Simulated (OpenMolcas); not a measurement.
**NH+ (SMILES [NH+]) at 3 levels**

Wanted: a comparison of 3 runs (UB3LYP/6-31G**, UPBE/6-31G**, ROMP2/6-31G**) of NH+. 

Program for the calculation: OpenMolcas 26.06.

### 1 Starting point

NH+: 2 atoms, total charge +1, spin state doublet. SMILES: `[NH+]`. The N1–H2 distance was set to 1.639 Å, away from the relaxed value.

### 2 A single-point energy at UB3LYP/6-31G(d,p) (spherical functions) (run 1)

Contents of input.xyz:

```xyz
2

N      0.000000     0.000000    -0.546350
H      0.000000     0.000000     1.092650
```

Contents of calc.input:

```
>>> EXPORT MOLCAS_PRINT=2
&GATEWAY
BasLib=$CurrDir
Coord=input.xyz
Basis=6-31Gss
Group=NoSym
&SEWARD
GridInput
Grid=UltraFine
End of Grid
&SCF
UHF
Charge=1
Spin=2
KSDFT=B3LYP
Thresholds=1e-10 1e-07 1e-07 1e-05
PrOrbitals=1 1
```

The basis set 6-31G** is read from a file made from the Basis Set Exchange's data (not shown).

Started as:

```
export MOLCAS_MEM=1860
pymolcas calc.input > calc.log
```

What it wrote:

```text
--- Start Module: gateway ---
[...]
--- Stop Module: gateway /rc=_RC_ALL_IS_WELL_ ---
--- Start Module: seward ---
[...]
      Basis functions           19
--- Stop Module: seward /rc=_RC_ALL_IS_WELL_ ---
--- Start Module: scf ---
[...]
       Convergence after  23 Iterations
[...]
::    Total KS-DFT energy                             -54.6553363243
[...]
      Total spin, S                                     0.5130079285
[...]
      Total electronic charge=    7.000000
      Total            charge=    1.000000
[...]
      Dipole Moment (debye):
      Origin of the operator (angstrom)=    0.0000    0.0000   -0.4363
                   X= -2.9894E-16               Y=  1.4466E-16               Z=  3.1565E+00           Total=  3.1565E+00
      Center of Charge (angstrom)
[...]
--- Stop Module: scf /rc=_RC_ALL_IS_WELL_ ---
[...]
```

It took 8.4 s on 1 thread of Intel Xeon Platinum 8259CL at 2.50GHz (Skylake/Cascade Lake), shared host; peak memory 0.37 GiB.

### 3 The energy at UPBE/6-31G(d,p) (spherical functions) (run 2)

input.xyz is that of step 2.

Contents of calc.inp:

```
* HN Kohn-Sham DFT

&GATEWAY
  BasLib = $CurrDir
  Coord = input.xyz
  Basis = 6-31Gss
  Group = NoSym

&SEWARD
  GridInput
  Grid=UltraFine
  End of Grid

&SCF
  UHF
  Charge = 1
  Spin = 2
  KSDFT = PBE
  Thresholds = 1e-10 1e-07 1e-07 1e-05
  PrOrbitals = 1 1
```

The basis set 6-31G** is read from a file made from the Basis Set Exchange's data (not shown).

Started as:

```
export MOLCAS_MEM=1860
pymolcas calc.inp > calc.log
```

What it wrote:

```text
--- Start Module: gateway ---
[...]
--- Stop Module: gateway /rc=_RC_ALL_IS_WELL_ ---
--- Start Module: seward ---
[...]
      Basis functions           19
--- Stop Module: seward /rc=_RC_ALL_IS_WELL_ ---
--- Start Module: scf ---
[...]
       Convergence after  26 Iterations
[...]
::    Total KS-DFT energy                             -54.5861991829
[...]
      Total spin, S                                     0.5062652040
[...]
      Total electronic charge=    7.000000
      Total            charge=    1.000000
[...]
      Dipole Moment (debye):
      Origin of the operator (angstrom)=    0.0000    0.0000   -0.4363
                   X= -1.2123E-11               Y=  1.9587E-11               Z=  3.0082E+00           Total=  3.0082E+00
      Center of Charge (angstrom)
[...]
--- Stop Module: scf /rc=_RC_ALL_IS_WELL_ ---
[...]
```

Run time: 8.1 s. Hardware: 1 thread of Intel Xeon Platinum 8259CL at 2.50GHz (Skylake/Cascade Lake), shared host; peak memory 0.37 GiB.

### 4 The energy at ROMP2/6-31G(d,p) (spherical functions) (run 3)

input.xyz is that of step 3.

Contents of calc.input:

```
* HN ROMP2

&GATEWAY
  BasLib=$CurrDir
  Coord=input.xyz
  Basis=6-31Gss
  Group=NoSym

&SEWARD

&SCF
  UHF
  Charge=1
  Spin=2
  Thresholds=1e-10 1e-07 1e-07 1e-05
  PrOrbitals=1 1

&RASSCF
  FileOrb=$Project.UnaOrb
  Spin=2
  Nactel=1 0 0
  Inactive=3
  Ras2=1
  OutOrbitals=Canonical
  OrbListing=Nothing

&CASPT2
  IPEA=0.0
  Frozen=1
```

The basis set 6-31G** is read from a file made from the Basis Set Exchange's data (not shown).

Started as:

```
export MOLCAS_MEM=1860
pymolcas calc.input > calc.log
```

What it wrote:

```text
--- Start Module: gateway ---
[...]
--- Stop Module: gateway /rc=_RC_ALL_IS_WELL_ ---
[...]
      Basis functions           19
[...]
       Convergence after  24 Iterations
[...]
::    Total SCF energy                                -54.4092798300
[...]
      Total spin, S                                     0.6432197416
[...]
--- Start Module: rasscf ---
[...]
      Number of active orbitals                  1
[...]
      Spin quantum number                      0.5
[...]
      Active orbitals                            1
[...]
      Number of CSFs                             1
[...]
      Number of root(s) required                 1
[...]
      Convergence after  9 iterations
[...]
      printout of CI-coefficients larger than  0.05 for root  1
      energy=     -54.396753
      conf/sym  1     Coeff  Weight
             1  u   1.00000 1.00000
      Natural orbitals and occupation numbers for root  1
      sym 1:   1.000000
      ************************************************************************************************************************
      *                                                    Final results                                                     *
[...]
::    RASSCF root number  1 Total energy:    -54.39675250
[...]
      Total electronic charge=    7.000000
      Total            charge=    1.000000
[...]
      Dipole Moment (debye):
      Origin of the operator (angstrom)=    0.0000    0.0000   -0.4363
                   X= -1.1265E-13               Y= -7.9165E-13               Z=  3.7590E+00           Total=  3.7590E+00
      Center of Charge (angstrom)
[...]
--- Stop Module: rasscf /rc=_RC_ALL_IS_WELL_ ---
--- Start Module: caspt2 ---
[...]
 ###    WARNING: User changed nr of frozen orbitals.                         ###
 ###############################################################################
[...]
      E2 (Variational):          -0.1043127017
      Total energy:             -54.5010652039
[...]
      Reference weight:           0.95843
[...]
::    CASPT2 Root  1     Total energy:    -54.50106520
[...]
--- Stop Module: caspt2 /rc=_RC_ALL_IS_WELL_ ---
[...]
```

It took 4.2 s on 1 thread of Intel Xeon Platinum 8259CL at 2.50GHz (Skylake/Cascade Lake), shared host; peak memory 0.37 GiB.

### 5 The series

| run | level | integration grid | frozen core orbitals | energy (Eh) | HOMO energy (eV) | LUMO energy (eV) | ⟨S²⟩ | wall time |
| --- | --- | --- | --- | --- | --- | --- | --- | --- |
| 1 | UB3LYP/6-31G** (spherical functions) | UltraFine | – | -54.655336 | -19.94 | -16.89 | 0.776 | 8.4 s |
| 2 | UPBE/6-31G** (spherical functions) | UltraFine | – | -54.586199 | -18.82 | -18.54 | 0.763 | 8.1 s |
| 3 | ROMP2/6-31G** (spherical functions) | – | 1 | -54.501065 | – | – | – | 4.2 s |

### 6 Summary of results

```
           quantity         value
run 3: total energy  -54.50107 Eh
```

**Reading.** Totals of different functionals can't be ranked against each other. All runs together took 21 s, the longest 8.4 s.
